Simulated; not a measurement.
Input file:

```yaml
crystal:
  periodic: [false, false, false]
  atoms:
    - {symbol: B, position_ang: [0.000000, -0.245606, 2.993619]}
    - {symbol: P, position_ang: [0.000000, -0.005239, -1.086648]}
    - {symbol: H, position_ang: [0.000000, 2.795326, 1.283365]}
basis:
  gaussian: {orbitals: 6-31G}
magnetization: {spin_polarized: false, initial_magnetization: 1}
correlation: {method: ccsdtq, electrons: outside_noble_gas}
```

```sh
$ dft run in.yaml --threads 1 --pin off --events-out ev --progress --plain --max-ram 2393MiB
```

The program prints:

```
491 factors; integrals over basis functions are off by at most 3.1e-8 eV
mean field evaluation 1: about -9944.0906 eV, gradient 1.1e1 eV
mean field evaluation 2: about -9944.0907 eV, gradient 1.1e1 eV
mean field evaluation 4: about -9945.2436 eV, gradient 6.1e0 eV
mean field evaluation 8: about -9945.9968 eV, gradient 6.3e-1 eV
mean field evaluation 16: about -9946.0017 eV, gradient 1.8e-6 eV
mean field evaluation 32: about -9946.0017 eV, gradient 6.2e-3 eV
mean field evaluation 64: about -9945.7021 eV, gradient 1.3e-6 eV
mean field evaluation 96: about -9945.9484 eV, gradient 2.8e-1 eV
mean field evaluation 128: about -9946.0016 eV, gradient 1.1e-1 eV
mean field evaluation 160: about -9946.4753 eV, gradient 3.6e-4 eV
...
mean field -9946.47531774 eV, -365.5262259639 hartree, gradient 3.1e-6 eV, S^2 0.750000; 41 other end points of the search recorded, 0 dependent functions left out
...
determinant -9946.47531774 eV, -365.5262259639 hartree, with singles and doubles -9950.41821535 eV, -365.6711247783 hartree
determinant -9946.46452025 eV, -365.5258291632 hartree, with singles and doubles -9950.40947678 eV, -365.6708036419 hartree
determinant -9946.00168419 eV, -365.5088202520 hartree, with singles and doubles -9950.36338734 eV, -365.6691098861 hartree
determinant -9945.89442165 eV, -365.5048784262 hartree, with singles and doubles -9950.30162134 eV, -365.6668400274 hartree
determinant -9945.70213743 eV, -365.4978121114 hartree, with singles and doubles -9950.14348757 eV, -365.6610287185 hartree
determinant -9945.55301858 eV, -365.4923320950 hartree, with singles and doubles -9950.33061275 eV, -365.6679054422 hartree
determinant -9945.40241342 eV, -365.4867974573 hartree, with singles and doubles -9950.07268125 eV, -365.6584266344 hartree
determinant -9945.39927836 eV, -365.4866822459 hartree, with singles and doubles -9949.76344817 eV, -365.6470625282 hartree
determinant -9945.34900172 eV, -365.4848346136 hartree, with singles and doubles -9950.22356996 eV, -365.6639716922 hartree
determinant -9945.08203474 eV, -365.4750237579 hartree, with singles and doubles -9950.06002173 eV, -365.6579614058 hartree
determinant -9945.06933945 eV, -365.4745572147 hartree, with singles and doubles -9950.02127051 eV, -365.6565373245 hartree
determinant -9945.05443244 eV, -365.4740093920 hartree, with singles and doubles -9950.01882520 eV, -365.6564474612 hartree
determinant -9944.97199709 eV, -365.4709799489 hartree, with singles and doubles -9950.03083021 eV, -365.6568886370 hartree
determinant -9944.94022552 eV, -365.4698123651 hartree, with singles and doubles -9949.98697560 eV, -365.6552770101 hartree
determinant -9943.45738167 eV, -365.4153188589 hartree, with singles and doubles -9949.26974818 eV, -365.6289193884 hartree
determinant -9943.42420218 eV, -365.4140995353 hartree, with singles and doubles -9949.02021275 eV, -365.6197491306 hartree
determinant -9943.25358300 eV, -365.4078293961 hartree, with singles and doubles -9949.26607129 eV, -365.6287842653 hartree
determinant -9943.22794205 eV, -365.4068871082 hartree, with singles and doubles -9949.26664804 eV, -365.6288054604 hartree
determinant -9943.22325688 eV, -365.4067149316 hartree, with singles and doubles -9949.21879127 eV, -365.6270467564 hartree
determinant -9946.47531774 eV, -365.5262259639 hartree, with singles and doubles -9950.97718492 eV, -365.6916665312 hartree
determinant -9946.46452025 eV, -365.5258291632 hartree, with singles and doubles -9950.97398130 eV, -365.6915488004 hartree
determinant -9946.00168419 eV, -365.5088202520 hartree, with no singles and doubles
determinant -9945.89442165 eV, -365.5048784262 hartree, with singles and doubles -9950.96956210 eV, -365.6913863976 hartree
determinant -9945.70213743 eV, -365.4978121114 hartree, with no singles and doubles
determinant -9945.55301858 eV, -365.4923320950 hartree, with no singles and doubles
determinant -9945.40241342 eV, -365.4867974573 hartree, with no singles and doubles
determinant -9945.34900172 eV, -365.4848346136 hartree, with no singles and doubles
determinant -9945.08203474 eV, -365.4750237579 hartree, with no singles and doubles
determinant -9945.06933945 eV, -365.4745572147 hartree, with no singles and doubles
determinant -9945.05443244 eV, -365.4740093920 hartree, with no singles and doubles
determinant -9944.97199709 eV, -365.4709799489 hartree, with no singles and doubles
determinant -9944.94022552 eV, -365.4698123651 hartree, with no singles and doubles
unrestricted determinant -9951.41102572 eV, -365.7076098864 hartree, S^2 2.7284
6 core orbitals not correlated: weight in the atoms' cores, before any rotation towards them, 1.000 or more for the frozen orbitals, at most 0.000 for the correlated occupied ones
reference -9946.47531774 eV, -365.5262259639 hartree; 5, 4 occupied and 13, 14 virtual orbitals, 491 factors
second order -2.73409451 eV of doubles, -0.00215812 eV of singles
...
the amplitudes didn't converge, or were refused; trying again from the screening CCSD amplitudes
...
cycle 290  -4.80566639 eV  change    8.5e-5 eV  update   4.7e-3
cycle 291  -4.80604224 eV  change   -3.8e-4 eV  update   4.5e-3
cycle 292  -4.80607517 eV  change   -3.3e-5 eV  update   1.2e-3
cycle 293  -4.80607619 eV  change   -1.0e-6 eV  update   2.1e-3
cycle 294  -4.80597783 eV  change    9.8e-5 eV  update   2.1e-3
cycle 295  -4.80588978 eV  change    8.8e-5 eV  update   5.4e-3
cycle 296  -4.80572701 eV  change    1.6e-4 eV  update   5.7e-3
cycle 297  -4.80548631 eV  change    2.4e-4 eV  update   7.3e-3
cycle 298  -4.80542681 eV  change    6.0e-5 eV  update   4.9e-3
cycle 299  -4.80539504 eV  change    3.2e-5 eV  update   1.3e-3
Error: not converged in 300 cycles: update norm 2.266e-3, energy change -6.104e-5 eV, smallest ratio of the change in the update to the step in singles and doubles: 1.5e-2
```

The run gave no result to rely on (not converged).

Ran on 1 thread of Arm Neoverse V1, shared host: 11 min wall, 0.43 GiB peak host memory.
